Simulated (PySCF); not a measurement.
Isomers of C4H4O2, mass 84.021 u with the commonest isotopes. Theory: PBE0-D3(BJ)/def2-SVP geometry optimisation, gas phase in PySCF 2.14.0. One conformer each, none proved a minimum here; rigid rotors.

Question: Order these by dipole moment, smallest first.
A. `[O:1]=[CH:2][O:3][CH:4]1[CH:5]=[CH:6]1` with O1–C2–O3–C4 0°, C2–O3–C4–C5 151°
B. `[O:1]=[c:2]1[cH:3][c:4]1[CH2:5][OH:6]` with C3–C4–C5–O6 164°, C4–C5–O6–H 51°
C. `C=C1CC(=O)O1`
D. `[CH2:1]=[CH:2][C:3](=[O:4])[CH:5]=[O:6]` with C1–C2–C3–O4 1°, C2–C3–C5–O6 0°
E. `[CH3:1][C:2](=[C:3]=[O:4])[CH:5]=[O:6]` with C1–C2–C5–O6 1°
F. `[CH2:1]=[C:2]([CH:3]=[O:4])[CH:5]=[O:6]` with C1–C2–C3–O4 1°, C1–C2–C5–O6 180°
G. 2(5H)-furanone (`O=C1C=CCO1`)

Answer: D (1.49 D), E (2.12 D), A (2.71 D), F (3.05 D), C (3.43 D), B (3.77 D), G (4.85 D).

Question: Order these by rotational constant A, largest first.
A. `[CH2:1]=[C:2]([CH:3]=[O:4])[CH:5]=[O:6]` with C1–C2–C3–O4 1°, C1–C2–C5–O6 180°
B. `[CH2:1]=[CH:2][C:3](=[O:4])[CH:5]=[O:6]` with C1–C2–C3–O4 1°, C2–C3–C5–O6 0°
C. `C1(OC(C1)=O)=C`
D. 2(5H)-furanone, `O=C1C=CCO1`
E. `[O:1]=[CH:2][O:3][CH:4]1[CH:5]=[CH:6]1` with O1–C2–O3–C4 0°, C2–O3–C4–C5 151°
F. `[CH3:1][C:2](=[C:3]=[O:4])[CH:5]=[O:6]` with C1–C2–C5–O6 1°
G. `[O:1]=[c:2]1[cH:3][c:4]1[CH2:5][OH:6]` with C3–C4–C5–O6 164°, C4–C5–O6–H 51°

Answer: E (13153 MHz), C (12286 MHz), D (8313 MHz), G (7524 MHz), F (7181 MHz), B (6814 MHz), A (6564 MHz).

Question: Order these by rotational constant C, smallest first.
A. `O=C1C=CCO1` (2(5H)-furanone)
B. `[CH2:1]=[CH:2][C:3](=[O:4])[CH:5]=[O:6]` with C1–C2–C3–O4 1°, C2–C3–C5–O6 0°
C. `[O:1]=[CH:2][O:3][CH:4]1[CH:5]=[CH:6]1` with O1–C2–O3–C4 0°, C2–O3–C4–C5 151°
D. `[O:1]=[c:2]1[cH:3][c:4]1[CH2:5][OH:6]` with C3–C4–C5–O6 164°, C4–C5–O6–H 51°
E. `[CH3:1][C:2](=[C:3]=[O:4])[CH:5]=[O:6]` with C1–C2–C5–O6 1°
F. `O=C1OC(=C)C1`

Answer: E (1848 MHz), D (1910 MHz), B (1982 MHz), C (2139 MHz), F (2315 MHz), A (2704 MHz).

```csv
SMILES,point group,Ia (u·Å²),Ib (u·Å²),Ic (u·Å²),κ,μa (D),μb (D),μc (D)
C=C1CC(=O)O1,Cs,41.13,180.48,218.34,-0.90,2.56,2.28,0.00
O=C1C=CCO1,Cs,60.80,129.30,186.90,-0.57,4.68,1.27,0.00
O=c1cc1CO,C1,67.17,202.53,264.66,-0.79,1.72,3.20,1.01
O=COC1C=C1,Cs,38.42,228.50,236.26,-0.99,2.52,1.00,0.03
CC(=C=O)C=O,–,70.38,206.22,273.41,-0.77,1.94,0.87,0.04
C=CC(=O)C=O,Cs,74.17,180.79,254.96,-0.66,1.25,0.80,0.00
C=C(C=O)C=O,Cs,76.99,179.34,256.33,-0.63,0.53,3.01,0.01
```

Timing: 7 timed runs behind this (PBE0-D3(BJ)/def2-SVP geometry optimisation; inputs of 10 atoms) took 13 to 39 s of wall time each (median 27 s), on one thread of Arm Neoverse V1 or Arm Neoverse V2 (where recorded). Some hosts were shared, so the times are rough.
